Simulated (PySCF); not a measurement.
# One shape, several levels: C2H5N (N-methylmethanimine)

Aim: a comparison of 6 runs (HF/def2-SVP, B3LYP/6-31G, B3LYP/6-31G*, M06-2X/6-31G**, PBE/def2-SVP, B3LYP/6-311+G**) of C2H5N (N-methylmethanimine). 

The calculation is run with PySCF 2.14.0.

### 1 The molecule

The species is C2H5N (8 atoms), meant as a singlet with charge 0. SMILES: `C=NC`. The coordinates come from a PBE0-D4/def2-TZVP relaxation.

Bond lengths: C1–N2 1.257 Å, N2–C3 1.439 Å, C1–H4 1.100 Å, C1–H5 1.090 Å, C3–H6 1.100 Å, C3–H7 1.093 Å, C3–H8 1.093 Å. Angles: C1–N2–C3 117.9°, N2–C1–H4 123.2°, N2–C1–H5 119.4°, N2–C3–H6 113.7°, N2–C3–H7 109.0°, N2–C3–H8 109.1°, H4–C1–H5 117.3°, H6–C3–H7 109.1°, H6–C3–H8 109.1°, H7–C3–H8 106.7°.

### 2 Energy and forces at HF/def2-SVP (run 1)

Contents of run.py:

```python
import pyscf.grad
from pyscf import gto, scf

mol = gto.M(
    atom='''
C   -0.710300   0.748600  -0.789300
N    0.446000   0.313400  -0.558400
C    0.623700  -0.564000   0.568100
H   -1.585200   0.492200  -0.173900
H   -0.872600   1.413800  -1.636900
H   -0.302900  -0.759200   1.127700
H    1.036200  -1.514100   0.218000
H    1.365100  -0.130600   1.244700
''',
    verbose=4,
    max_memory=1860,
    charge=0,
    basis='def2-svp',
)

hf = scf.RHF(mol)
hf.conv_tol = 1e-10
hf.kernel()
if not hf.converged:
    hf = hf.newton().run(hf.mo_coeff, hf.mo_occ)

e_tot = hf.e_tot
print(f'total energy: {e_tot:.8f} hartree')
grad = hf.Gradients().kernel()
hf.analyze()
```

Run with:

```
$ OMP_NUM_THREADS=1 python run.py
```

What it wrote:

```text
PySCF version 2.14.0

[... 87 lines left out ...]
MO #2   energy= -11.2759232424546  occ= 2
[... 12 lines left out ...]
MO #15  energy= 0.22291254793861   occ= 0
[... 12 lines left out ...]
MO #28  energy= 0.877346314975212  occ= 0
[... 12 lines left out ...]
MO #41  energy= 1.72070659714116   occ= 0
[... 12 lines left out ...]
MO #54  energy= 2.49712256092576   occ= 0
[... 12 lines left out ...]
MO #67  energy= 3.72120126947811   occ= 0
[... 78 lines left out ...]
Dipole moment(X, Y, Z, Debye): -1.42422, -0.36359,  0.92449
```

Wall time 7.9 s (1 thread of Intel Xeon at 2.50GHz (Skylake/Cascade Lake), shared host); peak memory 0.14 GiB.

### 3 Energy and gradient at B3LYP/6-31G (run 2)

Contents of geometry.xyz:

```xyz
8

C     -0.710300     0.748600    -0.789300
N      0.446000     0.313400    -0.558400
C      0.623700    -0.564000     0.568100
H     -1.585200     0.492200    -0.173900
H     -0.872600     1.413800    -1.636900
H     -0.302900    -0.759200     1.127700
H      1.036200    -1.514100     0.218000
H      1.365100    -0.130600     1.244700
```

Contents of job.py:

```python
from pyscf import gto, dft

system = gto.M(
    atom='geometry.xyz',
    verbose=3,
    max_memory=1860,
    charge=0,
    basis='6-31g',
)

mf = dft.RKS(system, xc='b3lyp')
mf.grids.level = 5
mf.conv_tol = 1e-10
mf.kernel()
if not mf.converged:
    mf = mf.newton().run(mf.mo_coeff, mf.mo_occ)

etot = mf.e_tot
print('E = %.10f Eh' % etot)
grad = mf.nuc_grad_method().kernel()
mf.analyze()
```

Run with:

```
$ OMP_NUM_THREADS=1 python job.py
```

What it wrote:

```text
converged SCF energy = -133.897670587958
[... 11 lines left out ...]
MO #2   energy= -10.22046516806    occ= 2
[... 6 lines left out ...]
MO #9   energy= -0.440672408764746 occ= 2
[... 6 lines left out ...]
MO #16  energy= 0.159434184816332  occ= 0
[... 6 lines left out ...]
MO #23  energy= 0.588944713004985  occ= 0
[... 6 lines left out ...]
MO #30  energy= 0.878832088084702  occ= 0
[... 6 lines left out ...]
MO #37  energy= 1.52194967732062   occ= 0
[... 9 lines left out ...]
Dipole moment(X, Y, Z, Debye): -1.19197, -0.47461,  1.00125
```

It took 25 s on 1 thread of Intel Xeon at 2.50GHz (Skylake/Cascade Lake), shared host; peak memory 0.42 GiB.

Runs 3 to 4 aren't shown in full; the table further down has their settings and results.

### 4 Energy and forces at PBE/def2-SVP (run 5)

Contents of job.py:

```python
import pyscf.grad
from pyscf import gto, dft

mol = gto.M(
    atom='''
C     -1.342272     1.414649    -1.491561
N      0.842818     0.592240    -1.055223
C      1.178622    -1.065806     1.073553
H     -2.995594     0.930123    -0.328623
H     -1.648975     2.671695    -3.093293
H     -0.572398    -1.434680     2.131044
H      1.958134    -2.861234     0.411960
H      2.579665    -0.246798     2.352142
''',
    unit='bohr',
    spin=0,
    verbose=4,
    basis='def2-svp',
    max_memory=1860,
)

mf = dft.RKS(mol)
mf.xc = 'pbe'
mf.grids.level = 5
mf.conv_tol = 1e-10
mf.kernel()
if not mf.converged:
    mf = mf.newton().run(mf.mo_coeff, mf.mo_occ)

energy = mf.e_tot
print(f'total energy: {energy:.8f} hartree')
grad = mf.Gradients().kernel()
mf.analyze()
```

Run with:

```
$ OMP_NUM_THREADS=1 python job.py
```

What it wrote:

```text
PySCF version 2.14.0

[... 103 lines left out ...]
MO #2   energy= -9.92772755839526  occ= 2
[... 12 lines left out ...]
MO #15  energy= 0.0812608233679297 occ= 0
[... 12 lines left out ...]
MO #28  energy= 0.600278673252598  occ= 0
[... 12 lines left out ...]
MO #41  energy= 1.39178846401583   occ= 0
[... 12 lines left out ...]
MO #54  energy= 2.09991978708938   occ= 0
[... 12 lines left out ...]
MO #67  energy= 3.25047548518404   occ= 0
[... 78 lines left out ...]
Dipole moment(X, Y, Z, Debye): -0.92255, -0.38678,  0.79997
```

Wall time 38 s (1 thread of Intel Xeon at 2.50GHz (Skylake/Cascade Lake), shared host); peak memory 0.68 GiB.

### 5 Energy and gradient at B3LYP/6-311+G(d,p) (run 6)

Contents of run.py:

```python
from pyscf import gto, dft

mol = gto.M(
    atom='''
C     -1.342272     1.414649    -1.491561
N      0.842818     0.592240    -1.055223
C      1.178622    -1.065806     1.073553
H     -2.995594     0.930123    -0.328623
H     -1.648975     2.671695    -3.093293
H     -0.572398    -1.434680     2.131044
H      1.958134    -2.861234     0.411960
H      2.579665    -0.246798     2.352142
''',
    basis='6-311+g**',
    spin=0,
    unit='bohr',
    max_memory=1860,
    verbose=4,
    charge=0,
)

mf = dft.RKS(mol)
mf.xc = 'b3lyp'
mf.grids.level = 5
mf.conv_tol = 1e-10
mf.kernel()
if not mf.converged:
    mf = mf.newton().run(mf.mo_coeff, mf.mo_occ)

e_tot = mf.e_tot
print('Final energy', e_tot)
grad = mf.nuc_grad_method().kernel()
mf.analyze()
```

Run with:

```
$ OMP_NUM_THREADS=1 python run.py
```

What it wrote:

```text
PySCF version 2.14.0

[... 104 lines left out ...]
MO #6   energy= -0.58794328975943  occ= 2
[... 17 lines left out ...]
MO #24  energy= 0.159766326070261  occ= 0
[... 17 lines left out ...]
MO #42  energy= 0.674828974101297  occ= 0
[... 17 lines left out ...]
MO #60  energy= 1.58860534272311   occ= 0
[... 17 lines left out ...]
MO #78  energy= 2.56835073553334   occ= 0
[... 17 lines left out ...]
MO #96  energy= 35.6102703651758   occ= 0
[... 107 lines left out ...]
Dipole moment(X, Y, Z, Debye): -1.27170, -0.38129,  0.90088
```

It took 67 s on 1 thread of Intel Xeon at 2.50GHz (Skylake/Cascade Lake), shared host; peak memory 0.95 GiB.

### 6 The series

| run | level | integration grid | Cartesian functions | energy (Eh) | dipole moment (D) | HOMO energy (eV) | LUMO energy (eV) | wall time |
| --- | --- | --- | --- | --- | --- | --- | --- | --- |
| 1 | HF/def2-SVP | – | no | -132.963023 | 1.74 | -11.05 | 4.40 | 7.9 s |
| 2 | B3LYP/6-31G | 5 | no | -133.897671 | 1.63 | -6.63 | -0.07 | 25 s |
| 3 | B3LYP/6-31G* (Cartesian functions) | 5 | yes | -133.942043 | 1.41 | -6.82 | 0.01 | 28 s |
| 4 | M06-2X/6-31G** (spherical functions) | 5 | no | -133.872302 | 1.48 | -8.55 | 1.31 | 62 s |
| 5 | PBE/def2-SVP | 5 | no | -133.660500 | 1.28 | -5.59 | -1.14 | 38 s |
| 6 | B3LYP/6-311+G** | 5 | no | -133.983754 | 1.60 | -7.16 | -0.70 | 67 s |

### 7 Results

| quantity | value |
| --- | --- |
| run 6: total energy | -133.98375 Eh |
| run 6: dipole moment | 1.60 D |
| run 6: HOMO energy | -7.16 eV |
| run 6: LUMO energy | -0.70 eV |
| run 6: HOMO–LUMO gap | 6.46 eV |
| run 6: largest force on an atom | 0.448 eV/Å |

The dipole moment (its size) runs from 1.28 D (PBE/def2-SVP) to 1.74 D (HF/def2-SVP). The HOMO–LUMO gap runs from 4.45 eV (PBE/def2-SVP) to 15.45 eV (HF/def2-SVP). Exact exchange widens orbital gaps. Totals of different functionals can't be ranked against each other. All runs together took 3.8 min, the longest 67 s.
